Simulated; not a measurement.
Saddle point of C₂H₄Cl₂, closed shell (CCl₂ + CH₄ → C₂H₄Cl₂ (CC(Cl)Cl); bonds formed: C1–H4, C1–C5; bonds broken: H4–C5), PBE0-D4/def2-TZVP structure:

C1  (-0.324, -1.236, 0.086)
Cl2  (1.261, -1.722, 0.587)
Cl3  (-0.559, -1.399, -1.621)
H4  (-0.673, -0.172, 0.529)
C5  (0.003, 0.943, 0.136)
H6  (0.825, 0.829, -0.559)
H7  (0.314, 1.276, 1.124)
H8  (-0.846, 1.481, -0.282)
(Å)

Energies are electronic, without zero-point energy. Barriers and step energies count from the start structure reached by relaxing down the imaginary mode; all methods use the PBE0-D4 structures, on which another method's saddle can fall below an end. Program: an electronic-structure code. Basis: def2-TZVPP, with def2-QZVPP for the basis limit. Cores are frozen in the correlated methods. B3LYP uses VWN-RPA correlation. Extrapolation: Hartree–Fock as exp(−7.88 √X), correlation as X^−2.97.

| method | barrier (kJ/mol) | step energy (kJ/mol) |
| --- | --- | --- |
| SPW92 | 26.2 | -336.2 |
| PBE-D4 | 61.6 | -288.8 |
| BLYP-D4 | 78.6 | -266.5 |
| r2SCAN-D4 | ? | -297.7 |
| B97M-V | 86.4 | -283.9 |
| PBE0-D4 | 72.9 | -313.8 |
| B3LYP-D4 | 86.6 | -289.8 |
| r2SCAN0-D4 | 77.6 | -316.6 |
| BHLYP-D4 | ? | -311.4 |
| CAM-B3LYP-D4 | 92.9 | -308.3 |
| wB97X-V | 95.8 | -312.0 |
| wB97M-V | 96.6 | -301.4 |
| B2PLYP | 89.3 | -295.4 |
| PBE-QIDH | 79.2 | -328.4 |
| RPA on PBE | 100.0 | -277.8 |
| HF | 163.1 | -290.8 |
| MP2 | ? | -326.3 |
| CCSD | 101.2 | -303.5 |
| CCSD(T) | 88.9 | -298.0 |

Fill in the withheld barriers. (Judge from chemistry; the value comes from the calculation.)

By the calculation: MP2 72.6; r2SCAN-D4 67.5; BHLYP-D4 103.9 kJ/mol. Each is the energy of the saddle less that of the start structure, by the same method.

For comparison, the barrier by CCSD(T) at an estimated basis limit (MP2 extrapolated from triple and quadruple zeta, plus CCSD(T) − MP2 in triple zeta) is 83.4 kJ/mol.

The T1 diagnostic stays at or below 0.018. The restricted Hartree–Fock reference is unstable towards an unrestricted one at one or more of these structures. The start structure is not quite a true minimum (one mode of 36i cm⁻¹).

For scale, one of the runs: CCSD(T)/def2-TZVPP, 202 basis functions, launched by `dft run in.yaml --threads 4 --pin off --events-out ev --progress --plain --max-ram 9574MiB`. Time: 14 s of wall clock on 4 CPU threads of an AMD EPYC 9B45; the host was shared. Peak host memory: 2.5 GiB.
